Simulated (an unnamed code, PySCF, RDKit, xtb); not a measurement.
# Solving CH3FS2, step by step

Only the formula CH3FS2 is given. Aim: find the structure of lowest free energy at 298.15 K, then its properties.

The funnel: GFN2-xTB relaxations, single points with a density functional, relaxations at B3LYP/6-31G*, harmonic vibrations, and a last energy at a higher level. All values are calculated.

7 further runs of the same task are left out: 7 set aside as unsound or not needed.

### Step 1. Possible bonding patterns

A program enumerates the bonding patterns with one Lewis structure each (two rings at most, one unusual centre or charged pair), with their diastereomers. O–O, O–halogen and N–halogen bonds and N–N–N chains are not drawn. That gives 20 candidates.

c004 C#[S@H](F)S; c061 FC1[SH]=[SH]1; c111 C=[S@](F)S; c159 F/[SH]=C\S; c164 C=[S@H](F)=S; c239 FC(S)S; c251 F[S@@H]1C=[SH]1; c340 F/[SH]=C/S; c366 F/C=[SH]/S; c437 F[S@@H]1CS1; c474 C#[SH]=[SH]F; c475 F[S@@]1=[SH]C1; c504 C[S@](F)=S; c592 FCSS; c701 CSSF; c743 FC[SH]=S; c748 C=S=[SH]F; c826 FSCS; c953 C=[SH]SF; c974 F/C=[SH]\S.

Candidates are built by distance geometry, with a force field where one applies, in up to four conformers (letters a to d). 16 starts with atoms placed at random are added, to find patterns that the rules miss.

### Step 2. First filter: tight binding

All 39 starts are relaxed the same way. One of them, c638 (atoms placed at random), in full:

start.xyz

```xyz
7
c638
C     -0.965090     0.449830    -1.187510
F      0.167030     1.240520    -1.857210
S     -1.172610    -0.526260    -0.000690
S      0.997880     1.198380     0.918750
H      0.366950    -0.572270    -0.064340
H     -0.598480     1.438010     0.352810
H     -1.623260    -0.236040     1.383310
```

On the command line:

```console
$ xtb start.xyz --gfn 2 --opt
```

The program printed (excerpt; [...] marks lines left out):

```text
* xtb version 6.7.1
[...]
          :  # basis functions                  31          :
[...]
          :  # electrons                        26          :
[...]
          :  Hamiltonian                  GFN2-xTB          :
[...]
          :  net charge                          0          :
          :  unpaired electrons                  0          :
[...]
   *** convergence criteria satisfied after 22 iterations ***
[...]
   *** GEOMETRY OPTIMIZATION CONVERGED AFTER 48 ITERATIONS ***
[...]
   *** convergence criteria satisfied after 3 iterations ***
[...]
         ::                     SUMMARY                     ::
         :::::::::::::::::::::::::::::::::::::::::::::::::::::
         :: total energy             -14.781181703523 Eh    ::
         :: gradient norm              0.000357030238 Eh/a0 ::
         :: HOMO-LUMO gap              2.339963047588 eV    ::
         ::.................................................::
         :: SCC energy               -14.838653375346 Eh    ::
         :: -> isotropic ES            0.011593596258 Eh    ::
         :: -> anisotropic ES          0.000872993708 Eh    ::
         :: -> anisotropic XC         -0.000258424515 Eh    ::
         :: -> dispersion             -0.003659382720 Eh    ::
         :: repulsion energy           0.057471671822 Eh    ::
         :: add. restraining           0.000000000000 Eh    ::
         :: total charge               0.000000000000 e     ::
         :::::::::::::::::::::::::::::::::::::::::::::::::::::
[...]
        13        2.0000           -0.4009416             -10.9102 (HOMO)
        14                         -0.3149496              -8.5702 (LUMO)
[...]
     #   Z          covCN         q      C6AA      α(0)
     1   6          1.759     0.011    30.986     9.001
     2   9          0.846    -0.168    10.908     3.902
     3  16          1.958    -0.057   143.427    20.157
     4  16          1.846    -0.342   155.996    21.022
     5   1          0.923     0.179     1.213     1.722
     6   1          0.923     0.189     1.156     1.682
     7   1          0.921     0.189     1.156     1.681
[...]
     #   Z sym  total        # sym  WBO       # sym  WBO       # sym  WBO
 ---------------------------------------------------------------------------
     1   6      2.806 --     3      1.656     2      1.128
     2   9      1.239 --     1      1.128     3      0.102
     3  16      2.689 --     1      1.656     7      0.907     2      0.102
     4  16      1.984 --     5      0.965     6      0.961
     5   1      0.968 --     4      0.965
     6   1      0.964 --     4      0.961
     7   1      0.964 --     3      0.907
 ---------------------------------------------------------------------------
[...]
molecular dipole:
                 x           y           z       tot (Debye)
 q only:        0.356      -0.177       0.220
   full:        0.820       0.066       0.454       2.387
molecular quadrupole (traceless):
[...]
          | TOTAL ENERGY              -14.781181703523 Eh   |
          | GRADIENT NORM               0.000357030238 Eh/α |
          | HOMO-LUMO GAP               2.339963047588 eV   |
           -------------------------------------------------
[...]
```

### Step 3. Distinct minima at GFN2-xTB

39 of the 39 relaxations converged; 6 ended on a minimum already found. 33 distinct structures remain, the lowest 22 here:

| label | start | SMILES after | spin | energy (kcal/mol) | note |
| --- | --- | --- | --- | --- | --- |
| c701a | drawn | CSSF | singlet | 0.0 |  |
| c592a | drawn | FCSS | singlet | 2.5 |  |
| c592b | drawn | FCSS | singlet | 3.4 |  |
| c504a | drawn | C[S@](F)=S | singlet | 5.1 |  |
| c239a | drawn | FC(S)S | singlet | 18.7 |  |
| c243 | random and drawn | FSCS | singlet | 19.9 |  |
| c826a | drawn and random | FSCS | singlet | 21.0 |  |
| c061a | drawn | FC(S)S | singlet | 22.1 | bonds changed |
| c743a | drawn | FC[SH]=S | singlet | 27.0 |  |
| c743b | drawn and random | FC[SH]=S | singlet | 28.7 |  |
| c940 | random | F.[H]/[S+]=C\[S-] | singlet | 31.1 | fell apart |
| c111a | drawn | C=S(F)S | singlet | 39.0 |  |
| c340a | drawn and random | F/[SH]=C/S | singlet | 49.3 |  |
| c251a | drawn | F[SH+][CH-]S | singlet | 50.7 | bonds changed |
| c366a | drawn | F/C=[SH]/S | singlet | 52.0 |  |
| c748a | drawn | C=S.FS | singlet | 52.1 | fell apart |
| c467 | random | F[CH-][SH+]S | singlet | 53.6 |  |
| c974a | drawn | F/C=[SH]\S | singlet | 53.9 |  |
| c437a | drawn | F[S@@H]1CS1 | singlet | 58.4 |  |
| c953a | drawn | C=[SH]SF | singlet | 58.9 |  |
| c953b | drawn | C=[SH]SF | singlet | 59.4 |  |
| c107 | random | F.[H]/[S+]=[C-]\S | singlet | 64.0 | fell apart |

### Step 4. Screening with a density functional

A choice of the minima (the low ones first, few conformers of a pattern, up to a cap) and the lowest that fell apart get a single point at r2SCAN-D4/def2-SVP on the tight-binding geometry, and one at HF/STO-3G for comparison. The lowest singlets are also tried as triplets at the same geometry (label ending in t). The first, c701a:

input.yaml

```yaml
crystal:
  periodic: [false, false, false]
  atoms:
    - symbol: C
      position_ang: [1.744583, -1.898555, 0.735757]
    - symbol: F
      position_ang: [2.601124, -1.507294, -2.820984]
    - symbol: S
      position_ang: [0.676208, -1.349515, -0.649302]
    - symbol: S
      position_ang: [1.909900, -0.335914, -1.814624]
    - symbol: H
      position_ang: [2.492574, -2.585987, 0.355809]
    - symbol: H
      position_ang: [1.095669, -2.402849, 1.442677]
    - symbol: H
      position_ang: [2.209112, -1.033785, 1.197617]
basis:
  gaussian:
    orbitals: def2-SVP
hamiltonian:
  xc: {name: r2SCAN}
  dispersion: d4
scf:
  lower_state_search: "off"
```

On the command line:

```console
$ dft run input.yaml --threads 1 --pin off --max-ram 2610MiB --events-out events.jsonl --progress --plain --runs-dir runs
```

The program printed (excerpt; [...] marks lines left out):

```text
Warning: RAYON_NUM_THREADS=1 ignored (pool sized by the plan → 1); use --threads N
Functional definition: r2SCAN
  name "r2SCAN"
[...]
890 factors; their error is unknown
[...]
mean field -25459.77070238 eV, -935.6293160602 hartree, gradient 8.8e-6 eV, S^2 0.000000; 0 other end points of the search recorded, 0 dependent functions left out
reference -25459.77070885 eV, -935.6293162979 hartree; 25, 25 occupied and 54, 54 virtual orbitals, 890 factors
Total energy: -25459.80562990 eV, -935.6305996229 hartree
Checks for a lower state left out: stability, starts, cluster_reference, orbital_swaps, neighbouring_geometries, increment
```

It took 2.1 s on 1 thread of Arm Neoverse V1, shared host.

Relative energies in kcal/mol, each column from its lowest structure that stays in one piece:

| label | SMILES | spin | GFN2-xTB | HF/STO-3G | r2SCAN-D4/def2-SVP |
| --- | --- | --- | --- | --- | --- |
| c940 | F.[H]/[S+]=C\[S-] | singlet | 31.1 | 52.1 | -1.3 |
| c592a | FCSS | singlet | 2.5 | 0.0 | 0.0 |
| c592b | FCSS | singlet | 3.4 | 0.6 | 1.0 |
| c239a | FC(S)S | singlet | 18.7 | 5.3 | 4.0 |
| c061a | FC(S)S | singlet | 22.1 | 8.7 | 8.4 |
| c701a | CSSF | singlet | 0.0 | 13.3 | 9.3 |
| c504a | C[S@](F)=S | singlet | 5.1 | 81.9 | 16.9 |
| c243 | FSCS | singlet | 19.9 | 17.6 | 20.0 |
| c826a | FSCS | singlet | 21.0 | 17.8 | 21.2 |
| c743a | FC[SH]=S | singlet | 27.0 | 74.4 | 28.6 |
| c743b | FC[SH]=S | singlet | 28.7 | 77.2 | 31.0 |
| c592at | FCSS | triplet | – | – | 102.3 |
| c239at | FC(S)S | triplet | – | – | 113.5 |

### Step 5. Relaxing the best candidates

6 candidates are relaxed at B3LYP/6-31G* (chosen among the lowest in one piece). The first, c592a:

input.yaml

```yaml
crystal:
  periodic: [false, false, false]
  atoms:
    - {symbol: C, position_ang: [-0.049141, -0.367328, 1.866731]}
    - {symbol: F, position_ang: [-0.202279, 0.002584, 0.568166]}
    - {symbol: S, position_ang: [-0.957775, -1.908087, 2.237394]}
    - {symbol: S, position_ang: [0.284312, -3.338989, 1.491712]}
    - {symbol: H, position_ang: [-0.478297, 0.412412, 2.499407]}
    - {symbol: H, position_ang: [1.016653, -0.512297, 2.056932]}
    - {symbol: H, position_ang: [-0.195904, -3.387097, 0.241803]}
basis:
  gaussian:
    orbitals: 6-31G_st_-spherical.json
hamiltonian:
  xc: {name: B3LYP}
scf:
  lower_state_search: off
relax:
  f_tol: 0.003
```

The basis set 6-31G* is read from a file made from the Basis Set Exchange's data (not shown).

On the command line:

```console
$ dft run input.yaml --threads 1 --pin off --max-ram 2610MiB --events-out events.jsonl --progress --plain --runs-dir runs
```

The program printed (excerpt; [...] marks lines left out):

```text
Warning: RAYON_NUM_THREADS=1 ignored (pool sized by the plan → 1); use --threads N
[...]
Functional definition: B3LYP
  name "B3LYP"
[...]
747 factors; integrals over basis functions are off by at most 4.4e-4 eV
[...]
mean field -25472.67424113 eV, -936.1035123627 hartree, gradient 2.3e-6 eV, S^2 0.000000; 0 other end points of the search recorded, 0 dependent functions left out
[...]
reference -25472.67444252 eV, -936.1035197637 hartree; 25, 25 occupied and 45, 45 virtual orbitals, 747 factors
relax step   1: F+E_penalty+E_count = -25472.67424113 eV  Δ(F+E_penalty+E_count) = +0.000e0 eV  max|allowed force component| = 7.930e-1 eV/Å  Δτ_max = 0.0000 Å  (14 SCF iters, accepted)
[...]
relax step   3: F+E_penalty+E_count = -25472.71855980 eV  Δ(F+E_penalty+E_count) = -8.308e-3 eV  max|allowed force component| = 1.265e-1 eV/Å  Δτ_max = 0.0674 Å  (18 SCF iters, accepted)
[...]
relax step   9: F+E_penalty+E_count = -25472.72143989 eV  Δ(F+E_penalty+E_count) = -1.682e-6 eV  max|allowed force component| = 4.745e-4 eV/Å  Δτ_max = 0.0012 Å  (12 SCF iters, accepted)
Total energy: -25472.72164234 eV, -936.1052543251 hartree
Atom 0 at    -0.045027    -0.366950     1.871617 Å, force     0.000279     0.000191    -0.000475 eV/Å
Atom 1 at    -0.164753    -0.066427     0.533981 Å, force     0.000242    -0.000166     0.000133 eV/Å
Atom 2 at    -0.926160    -1.900167     2.314745 Å, force    -0.000239    -0.000155     0.000450 eV/Å
Atom 3 at     0.288329    -3.368627     1.451115 Å, force     0.000088    -0.000155    -0.000202 eV/Å
Atom 4 at    -0.515572     0.423877     2.468915 Å, force    -0.000066     0.000249     0.000244 eV/Å
Atom 5 at     1.015794    -0.459256     2.119465 Å, force    -0.000361    -0.000000    -0.000101 eV/Å
Atom 6 at    -0.235042    -3.361251     0.202307 Å, force     0.000058     0.000037    -0.000049 eV/Å
Dipole moment:     0.080828     0.157606     0.041711 e Å
Checks for a lower state left out: stability, starts, cluster_reference, orbital_swaps, neighbouring_geometries, increment
```

Run time: 20 s. Hardware: 1 thread of Arm Neoverse V1, shared host.

Energy change by step (eV): 0.0000, -0.0360, -0.0443, -0.0459, -0.0465, -0.0471, -0.0472, -0.0472, -0.0472.

After the run. Bond lengths: C1–F2 1.376 Å, C1–S3 1.823 Å, S3–S4 2.092 Å, C1–H5 1.097 Å, C1–H6 1.093 Å, S4–H7 1.354 Å. Angles: F2–C1–S3 112.2°, C1–S3–S4 102.1°, F2–C1–H5 109.5°, F2–C1–H6 108.9°, S3–C1–H5 105.5°, S3–C1–H6 110.1°, S3–S4–H7 98.8°, H5–C1–H6 110.7°.

### Step 6. After refinement

| label | spin | r2SCAN-D4/def2-SVP (kcal/mol) | B3LYP/6-31G*, relaxed (kcal/mol) | time |
| --- | --- | --- | --- | --- |
| c592a | singlet | 0.0 | 0.0 | 20 s |
| c592b | singlet | 1.0 | 0.9 | 20 s |
| c701a | singlet | 9.3 | 5.7 | 22 s |
| c239a | singlet | 4.0 | 6.5 | 16 s |
| c061a | singlet | 8.4 | 7.3 | 54 s |
| c504a | singlet | 16.9 | 14.3 | 18 s |

c592a: Bond lengths: C1–F2 1.376 Å, C1–S3 1.823 Å, S3–S4 2.092 Å, C1–H5 1.097 Å, C1–H6 1.093 Å, S4–H7 1.354 Å. Angles: F2–C1–S3 112.2°, C1–S3–S4 102.1°, F2–C1–H5 109.5°, F2–C1–H6 108.9°, S3–C1–H5 105.5°, S3–C1–H6 110.1°, S3–S4–H7 98.8°, H5–C1–H6 110.7°.

c592b: Bond lengths: C1–F2 1.373 Å, C1–S3 1.826 Å, S3–S4 2.094 Å, C1–H5 1.098 Å, C1–H6 1.094 Å, S4–H7 1.356 Å. Angles: F2–C1–S3 112.5°, C1–S3–S4 102.6°, F2–C1–H5 109.6°, F2–C1–H6 109.0°, S3–C1–H5 105.0°, S3–C1–H6 110.3°, S3–S4–H7 98.7°, H5–C1–H6 110.5°.

c701a: Bond lengths: C1–S3 1.842 Å, F2–S4 1.668 Å, S3–S4 2.018 Å, C1–H5 1.091 Å, C1–H6 1.094 Å, C1–H7 1.092 Å. Angles: C1–S3–S4 104.8°, F2–S4–S3 105.0°, S3–C1–H5 110.1°, S3–C1–H6 106.2°, S3–C1–H7 110.6°, H5–C1–H6 109.5°, H5–C1–H7 110.5°, H6–C1–H7 109.7°.

c239a: Bond lengths: C1–F2 1.375 Å, C1–S3 1.845 Å, C1–S4 1.823 Å, C1–H5 1.093 Å, S3–H6 1.349 Å, S4–H7 1.350 Å. Angles: F2–C1–S3 104.1°, F2–C1–S4 111.6°, S3–C1–S4 116.2°, F2–C1–H5 108.6°, S3–C1–H5 110.7°, S4–C1–H5 105.6°, C1–S3–H6 96.1°, C1–S4–H7 95.7°.

### Step 7. Harmonic analysis of the finalists

The lowest few in one piece go on as finalists (c061a, c504a drop out). Harmonic vibrations at B3LYP/6-31G* test each finalist and give the zero-point energy and the thermal terms. The first, c592a:

input.yaml

```yaml
crystal:
  periodic: [false, false, false]
  atoms:
    - {symbol: C, position_ang: [-0.045027, -0.366950, 1.871617]}
    - {symbol: F, position_ang: [-0.164753, -0.066427, 0.533981]}
    - {symbol: S, position_ang: [-0.926160, -1.900167, 2.314745]}
    - {symbol: S, position_ang: [0.288329, -3.368627, 1.451115]}
    - {symbol: H, position_ang: [-0.515572, 0.423877, 2.468915]}
    - {symbol: H, position_ang: [1.015794, -0.459256, 2.119465]}
    - {symbol: H, position_ang: [-0.235042, -3.361251, 0.202307]}
basis:
  gaussian:
    orbitals: 6-31G_st_-spherical.json
hamiltonian:
  xc: {name: B3LYP}
scf:
  lower_state_search: off
phonons: {}
```

The basis set 6-31G* is read from a file made from the Basis Set Exchange's data (not shown).

On the command line:

```console
$ dft run input.yaml --threads 1 --pin off --max-ram 2610MiB --events-out events.jsonl --progress --plain --runs-dir runs
```

The program printed (excerpt; [...] marks lines left out):

```text
Warning: RAYON_NUM_THREADS=1 ignored (pool sized by the plan → 1); use --threads N
[... 2 set-up lines as earlier in the session ...]
[...]
749 factors; integrals over basis functions are off by at most 4.5e-4 eV
[...]
mean field -25472.72145092 eV, -936.1052472905 hartree, gradient 2.7e-6 eV, S^2 0.000000; 0 other end points of the search recorded, 0 dependent functions left out
[...]
reference -25472.72165376 eV, -936.1052547447 hartree; 25, 25 occupied and 45, 45 virtual orbitals, 749 factors
[...]
749 factors; integrals over basis functions are off by at most 4.5e-4 eV
mean field -25472.72127830 eV, -936.1052409468 hartree, gradient 3.0e-6 eV, S^2 0.000000; 0 other end points of the search recorded, 0 dependent functions left out
[...]
reference -25472.72148113 eV, -936.1052484007 hartree; 25, 25 occupied and 45, 45 virtual orbitals, 749 factors
[...]
749 factors; integrals over basis functions are off by at most 4.5e-4 eV
[...]
Total energy: -25472.72165376 eV, -936.1052547447 hartree
Atom 0 at    -0.045027    -0.366950     1.871617 Å, force     0.000343     0.000149    -0.000432 eV/Å
Atom 1 at    -0.164753    -0.066427     0.533981 Å, force     0.000193    -0.000148     0.000117 eV/Å
Atom 2 at    -0.926160    -1.900167     2.314745 Å, force    -0.000285    -0.000129     0.000422 eV/Å
Atom 3 at     0.288329    -3.368627     1.451115 Å, force     0.000123    -0.000169    -0.000178 eV/Å
Atom 4 at    -0.515572     0.423877     2.468915 Å, force    -0.000075     0.000262     0.000237 eV/Å
Atom 5 at     1.015794    -0.459256     2.119465 Å, force    -0.000356    -0.000010    -0.000109 eV/Å
Atom 6 at    -0.235042    -3.361251     0.202307 Å, force     0.000055     0.000047    -0.000056 eV/Å
Dipole moment:     0.080828     0.157606     0.041711 e Å
Vibrations: 85.86 225.57 309.33 403.78 489.64 692.80 898.90 960.66 1074.80 1263.46 1370.41 1497.64 2641.54 3060.99 3137.36 cm⁻¹, zero-point energy 1.122846 eV
Checks for a lower state left out: stability, starts, cluster_reference, orbital_swaps, neighbouring_geometries, increment
```

It took 79 s on 1 thread of Arm Neoverse V1, shared host.

### Step 8. Zero-point energy and free-energy terms

At 298.15 K and 1 atm, ideal gas, rigid rotor and harmonic oscillator:

| label | SMILES | spin | point group | lowest mode (cm⁻¹) | zero-point (kcal/mol) | G − E (kcal/mol) |
| --- | --- | --- | --- | --- | --- | --- |
| c592a | FCSS | singlet | C1 | 86 | 25.9 | 7.0 |
| c592b | FCSS | singlet | C1 | 84 | 25.8 | 6.8 |
| c701a | CSSF | singlet | C1 | 120 | 26.4 | 7.3 |
| c239a | FC(S)S | singlet | C1 | 223 | 24.2 | 5.6 |

Chiral structures get −RT ln 2 for their mirror image.

### Step 9. Last filter: a higher level

Single points at CCSD(T)/def2-TZVP on the refined geometries decide the order.

c592a, CCSD(T)/def2-TZVP:

input.yaml, as its differences from that of step 7:

```diff
@@ -12,7 +12,5 @@
   gaussian:
-    orbitals: 6-31G_st_-spherical.json
-hamiltonian:
-  xc: {name: B3LYP}
-scf:
-  lower_state_search: off
-phonons: {}
+    orbitals: def2-TZVP
+correlation:
+  method: ccsd_t
+  frozen_orbitals: {F: 1, C: 1, H: 0, S: 5}
```

On the command line:

```console
$ dft run input.yaml --threads 1 --pin off --max-ram 2610MiB --events-out events.jsonl --progress --plain --runs-dir runs
```

The program printed (excerpt; [...] marks lines left out):

```text
Warning: RAYON_NUM_THREADS=1 ignored (pool sized by the plan → 1); use --threads N
Functional definition: HF
  name "HF"
[...]
1002 factors; integrals over basis functions are off by at most 1.3e-3 eV
[...]
mean field -25420.53655421 eV, -934.1874877085 hartree, gradient 5.4e-6 eV, S^2 0.000000; 0 other end points of the search recorded, 0 dependent functions left out
12 core orbitals not correlated: weight in the atoms' cores, before any rotation towards them, 1.000 or more for the frozen orbitals, at most 0.000 for the correlated occupied ones
reference -25420.53655421 eV, -934.1874877085 hartree; 13, 13 occupied and 129, 129 virtual orbitals, 1002 factors
second order -20.56204791 eV of doubles, -0.00000000 eV of singles
cycle   1  -21.12604070 eV  change   -5.6e-1 eV  update   1.0e-1
[...]
cycle  10  -21.75166725 eV  change   -1.5e-6 eV  update   1.1e-5
perturbative correction -0.89735883 eV, -0.0329773286 hartree
Total energy: -25443.18558029 eV, -935.0198240650 hartree
```

Wall time 50 s (1 thread of Arm Neoverse V1, shared host); peak memory 1.1 GiB.

### Step 10. c592b at CCSD(T)/def2-TZVP

input.yaml

```yaml
crystal:
  periodic: [false, false, false]
  atoms:
    - {symbol: C, position_ang: [2.529849, -1.409025, 0.275572]}
    - {symbol: F, position_ang: [1.637948, -1.021467, -0.693859]}
    - {symbol: S, position_ang: [2.183283, -3.083816, 0.914023]}
    - {symbol: S, position_ang: [0.419317, -2.798742, 2.006183]}
    - {symbol: H, position_ang: [3.537061, -1.472644, -0.155720]}
    - {symbol: H, position_ang: [2.507838, -0.679900, 1.090379]}
    - {symbol: H, position_ang: [0.966507, -2.597128, 3.230051]}
basis:
  gaussian:
    orbitals: def2-TZVP
correlation:
  method: ccsd_t
  frozen_orbitals: {F: 1, C: 1, H: 0, S: 5}
```

On the command line:

```console
$ dft run input.yaml --threads 1 --pin off --max-ram 2610MiB --events-out events.jsonl --progress --plain --runs-dir runs
```

The program printed (excerpt; [...] marks lines left out):

```text
Warning: RAYON_NUM_THREADS=1 ignored (pool sized by the plan → 1); use --threads N
[... 2 set-up lines as earlier in the session ...]
[...]
1002 factors; integrals over basis functions are off by at most 1.2e-3 eV
[...]
mean field -25420.49646843 eV, -934.1860145834 hartree, gradient 7.4e-6 eV, S^2 0.000000; 0 other end points of the search recorded, 0 dependent functions left out
12 core orbitals not correlated: weight in the atoms' cores, before any rotation towards them, 1.000 or more for the frozen orbitals, at most 0.000 for the correlated occupied ones
reference -25420.49646843 eV, -934.1860145834 hartree; 13, 13 occupied and 129, 129 virtual orbitals, 1002 factors
second order -20.56086943 eV of doubles, -0.00000000 eV of singles
cycle   1  -21.12721780 eV  change   -5.7e-1 eV  update   1.0e-1
[...]
cycle  10  -21.75339117 eV  change    3.1e-6 eV  update   2.0e-5
perturbative correction -0.89757879 eV, -0.0329854123 hartree
Total energy: -25443.14743839 eV, -935.0184223762 hartree
```

It took 51 s on 1 thread of Arm Neoverse V1, shared host; peak memory 1.1 GiB.

[end of part 1 of 2]
